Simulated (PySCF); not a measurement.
# SMILES C[PH+]1C=C1, [C$_{3}$H$_{6}$P]+, charge +1

Geometry:
| atom | x (Å) | y (Å) | z (Å) |
| --- | --- | --- | --- |
| C1 | -1.534 | 0.154 | 0.315 |
| P2 | -0.003 | -0.355 | -0.515 |
| C3 | 1.540 | -0.485 | 0.370 |
| C4 | 1.494 | 0.607 | -0.389 |
| H5 | -1.288 | 0.761 | 1.190 |
| H6 | -2.155 | 0.741 | -0.367 |
| H7 | -2.101 | -0.723 | 0.634 |
| H8 | -0.128 | -1.143 | -1.640 |
| H9 | 2.145 | -1.032 | 1.064 |
| H10 | 2.039 | 1.481 | -0.684 |

Total charge +1.

Computed, not measured: GIAO wB97X-D/pcSseg-1 magnetisability, rotational g tensor and spin-rotation constants, non-relativistic, gas phase (PySCF). Geometry: GFN2-xTB.

For an ion the centre-of-mass motion in the field is neglected.

Task: Give the nuclear spin-rotation constants along the inertial axes (H = +C I·J) beside the isotropic shieldings.

Result: Rotational constants 14.9500, 4.3363, 4.3343 GHz. A star marks the isotopologue with that one atom substituted, in its own axes.
```tsv
atom	isotope	Caa (kHz)	Cbb (kHz)	Ccc (kHz)	mean (kHz)	σ (ppm)
P2	31P	17.540	4.625	4.623	8.929	509.5
H5	1H	-1.696	-0.330	-0.330	-0.785	30.1
H6	1H	-1.132	-0.355	-0.355	-0.614	28.7
H7	1H	-1.114	-0.358	-0.358	-0.610	28.8
H8	1H	-1.777	-0.218	-0.218	-0.738	26.5
H9	1H	-0.615	-0.218	-0.218	-0.350	22.7
H10	1H	-0.608	-0.219	-0.219	-0.348	22.7
C1	13C*	1.839	0.557	0.556	0.984	173.7
C3	13C*	6.759	1.355	0.791	2.968	48.1
```
Where two moments of inertia are equal or nearly so, the constants along those axes are given as their average.
For the geometry as given, no vibrational averaging.

Task: How do the rotational constants and the g tensor change when H5, H6, H7, H8, H9, H10 are replaced by deuterium?

Result: Constants 10.8638, 3.5218, 3.5202 GHz; g -0.0015, 0.0105, 0.0105, against -0.0035, 0.0132, 0.0132 before.

Timing: the PySCF run behind this (10 atoms in its input) took 8.7 s of wall time on one thread of Arm Neoverse V1, with a peak memory of 0.55 GiB. The host was shared, so the time is rough.
